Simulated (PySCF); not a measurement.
The vertical singlet excitations below were computed for one of the candidates. The calculation used TDDFT CAM-B3LYP/def2-SVPD, vertical, gas phase, core orbitals frozen in the response (PySCF). Geometries: GFN2-xTB, one conformer each.

```tsv
state	E (eV)	f
S1	6.38	0.0000
S2	6.76	0.013
S3	6.91	0.0001
S4	7.59	0.046
S5	7.63	0.013
S6	7.82	0.0003
S7	7.86	0.033
S8	8.03	0.029
```

Triplets computed (Tamm–Dancoff): 5.40, 5.83, 5.91 eV.

Orbital energies (eV): HOMO-3 -10.64, HOMO-2 -9.62, HOMO-1 -9.05, HOMO -8.98, LUMO 1.49, LUMO+1 1.62, LUMO+2 1.87.

Question: Which structure fits? All have the formula C7H7F.
A. `C#C[C@]1(CF)[C@@H]2C[C@@H]21`
B. `C=C(F)C(=C)C#CC`
C. `C(F)/C=C/C#CC=C`
D. `FCC1=CC=CC=C1`

Answer: A. Its S1, at 6.38 eV, is the highest among the candidates; the nearest of the others has S1 at 5.50 eV. S1 is HOMO→LUMO+1 (48%), HOMO→LUMO+5 (29%). Löwdin shares by element: HOMO carbon 83% or more (atoms not listed hold the other 17%); LUMO carbon 36% or more, hydrogen 15% or more (atoms not listed hold the other 48%). At the same level the other candidates give, for their lowest levels:
- `C=CC#C/C=C/CF`: 4.69 eV (f 0.608); 4.81 eV (f 0.008); 5.94 eV (f 0.001); 6.40 eV (f 0.002); 6.58 eV (f 0.040); T1 2.78 eV; HOMO -7.79, LUMO -0.62 eV
- `C=C(F)C(=C)C#CC`: 5.34 eV (f 0.334 summed over 2 states); 5.85 eV (f 0.249); 6.34 eV (f 0.000); 6.58 eV (f 0.003); 6.74 eV (f 0.050); T1 3.00 eV; HOMO -8.03, LUMO -0.30 eV
- `FCc1ccccc1`: 5.50 eV (f 0.002); 6.17 eV (f 0.020); 7.11 eV (f 0.491); 7.11 eV (f 0.047); 7.14 eV (f 0.693); T1 4.14 eV; HOMO -8.47, LUMO 0.65 eV

Conformer computed: `[CH:1]#[C:2][C@:3]1([CH2:4][F:5])[C@@H:6]2[CH2:7][C@H:8]12`: C2–C3–C4–F5 180°.

Timing: 4 timed runs behind this (TDDFT CAM-B3LYP/def2-SVPD; inputs of 15 atoms) needed 32 s to 1.8 min of wall time each, on one thread of Arm Neoverse N1 or Arm Neoverse V1 (where recorded). Some hosts were shared with other jobs.
